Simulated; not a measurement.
Which method gave which barrier?

Saddle point of C$_{4}$H$_{5}$, doublet (C₂H₃ ([CH][CH2]) + C₂H₂ (C#C) → C₄H₅ ([CH][CH][CH][CH2]); bonds formed: C1–C3), PBE0-D4/def2-TZVP structure:

C1  (0.158, 0.553, -1.483)
C2  (1.316, 0.209, -1.554)
C3  (-0.607, 0.415, 0.757)
C4  (-0.494, -0.763, 1.306)
H5  (-0.821, 0.885, -1.740)
H6  (2.329, -0.108, -1.469)
H7  (-0.992, 1.371, 1.088)
H8  (-0.046, -1.599, 0.774)
H9  (-0.843, -0.962, 2.321)
(Å)

Program: an electronic-structure code. Basis: def2-TZVPP, with def2-QZVPP for the basis limit. Cores are frozen in the correlated methods; orbitals are unrestricted. B3LYP uses VWN-RPA correlation. Extrapolation: Hartree–Fock as exp(−7.88 √X), correlation as X^−2.97. Four methods, as single points on the PBE0-D4 structures, gave these electronic barriers from the start structure: 0.098, 0.194, 0.281, 0.471 eV.

Q: The methods were, in alphabetical order, B3LYP-D4, BHLYP-D4, HF, PBE-D4. Which gave which? (A judgement: the text doesn't fix the answer.)

A: By the calculation: PBE-D4 0.098; B3LYP-D4 0.194; BHLYP-D4 0.281; HF 0.471 eV. For comparison, CCSD(T) at an estimated basis limit (MP2 extrapolated from triple and quadruple zeta, plus CCSD(T) − MP2 in triple zeta) gives 0.297 eV.

T1 diagnostic: at most 0.049. ⟨S²⟩ of the unrestricted Hartree–Fock references: 0.93 to 1.22 (a pure state has 0.75). The T1 diagnostic is large here, which may signal multireference character or strong orbital relaxation, so CCSD(T) is less sure. The unrestricted reference is spin-contaminated, which hurts MP2 most.

Labels in which every atom is bracketed show which atoms are joined, not bond orders.

For scale, one of the runs: CCSD(T)/def2-TZVPP, 194 basis functions, launched by `dft run in.yaml --threads 4 --pin off --events-out ev --progress --plain --max-ram 9574MiB`. Hardware: 4 CPU threads of an Arm Neoverse V2, shared host. Wall time 110 s; peak host memory 6 GiB.
